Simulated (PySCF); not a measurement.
Input for PySCF:
```python
from pyscf import gto, scf, dft

mol = gto.Mole()
mol.atom = '''
    C     0.00596101    1.31810472   -0.60732876
    S    -0.17114785    0.11511586    0.58372680
    C     0.22202030   -1.37363243   -0.38519703
    H     0.71061926    1.15790413   -1.39965789
    H    -0.22649668    2.31627681   -0.29702164
    H     0.13226791   -2.22530445    0.28055238
    H    -0.48349098   -1.45937936   -1.20603518
    H     1.23757816   -1.29818465   -0.76231178
'''
mol.basis = 'sto-3g'
mol.spin = 1
mol.verbose = 4
mol.build()

mf = dft.UKS(mol)
mf.xc = 'm062x'
mf.kernel()
```

Task: Give the total energy at the level M062X/STO-3G in PySCF.

Result: -471.9870 Eh

Task: Estimate the HOMO energy that M062X/STO-3G returns for this input.

Result: -3.36 eV

Task: Give the dipole moment at the level M062X/STO-3G.

Result: 0.94 D

Task: Predict the nuclear repulsion energy from M062X/STO-3G.

Result: 104.3403 Eh

These values belong to the state on which the SCF converged, which isn't shown to be the lowest.
